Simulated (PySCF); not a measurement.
Molecule: SMILES C=CPC, C₃H₇P.

Molfile (atoms numbered from 1):
```
C3H7P
     RDKit          3D

 11 10  0  0  0  0  0  0  0  0999 V2000
    1.9840   -0.1771   -0.6430 C   0  0  0  0  0  0  0  0  0  0  0  0
    1.0041   -0.3369    0.2513 C   0  0  0  0  0  0  0  0  0  0  0  0
   -0.2680    0.8851    0.7033 P   0  0  0  0  0  0  0  0  0  0  0  0
   -1.8040   -0.0169    0.1778 C   0  0  0  0  0  0  0  0  0  0  0  0
    2.0541    0.7202   -1.2668 H   0  0  0  0  0  0  0  0  0  0  0  0
    2.7601   -0.9366   -0.7815 H   0  0  0  0  0  0  0  0  0  0  0  0
    0.9861   -1.2531    0.8576 H   0  0  0  0  0  0  0  0  0  0  0  0
   -0.1219    1.7224   -0.4454 H   0  0  0  0  0  0  0  0  0  0  0  0
   -1.7366   -0.4292   -0.8390 H   0  0  0  0  0  0  0  0  0  0  0  0
   -2.6592    0.6727    0.2370 H   0  0  0  0  0  0  0  0  0  0  0  0
   -1.9922   -0.8381    0.8857 H   0  0  0  0  0  0  0  0  0  0  0  0
  1  2  2  0
  2  3  1  0
  3  4  1  0
  1  5  1  0
  1  6  1  0
  2  7  1  0
  3  8  1  0
  4  9  1  0
  4 10  1  0
  4 11  1  0
M  END
```

Geometry PBE0-D3(BJ)/def2-SVP throughout; GIAO in PySCF 2.14.0 with density-fitted response routines, gas phase, one conformer, non-relativistic; equivalent atoms averaged; basis pcSseg-2.

(1) How do the absolute shieldings σ depend on the functional? (ppm; last column core-seconds on 1 thread of an Arm Neoverse V1, shared host)

(2) Which nucleus moves most, in ppm?

Results:

(1) 
| functional | kind | C2 | C1 | C4 | P3 | H7 | H5 | H6 | H8 | H9/H10/H11 | core-s |
| --- | --- | --- | --- | --- | --- | --- | --- | --- | --- | --- | --- |
| WP04 | global hybrid | 21.4 | 41.2 | 160.9 | 325.7 | 25.57 | 26.05 | 26.12 | 27.93 | 30.50 | 21 |
| B97-2 | global hybrid | 34.6 | 54.3 | 173.6 | 374.3 | 24.96 | 25.51 | 25.63 | 27.30 | 30.19 | 22 |
| BHandHLYP | global hybrid | 30.6 | 51.4 | 174.5 | 367.8 | 25.11 | 25.59 | 25.74 | 27.47 | 30.31 | 22 |
| CAM-B3LYP | range-separated hybrid | 26.3 | 48.3 | 173.3 | 352.6 | 24.91 | 25.44 | 25.60 | 27.28 | 30.20 | 35 |
| wB97X-D | range-separated hybrid | 31.4 | 50.3 | 175.4 | 371.3 | 24.94 | 25.43 | 25.58 | 27.28 | 30.25 | 33 |
| LC-wPBE | range-separated hybrid | 32.3 | 49.0 | 180.7 | 385.5 | 24.83 | 25.31 | 25.43 | 27.29 | 30.26 | 42 |

(2) P3 (phosphorus bonded to 2 C, H): from 325.7 ppm with WP04 to 385.5 ppm with LC-wPBE. The smallest spread is 0.31 ppm, at H9/H10/H11. Proton shifts span only some 12 ppm, so a few tenths of a ppm matter as much there as several ppm in carbon.
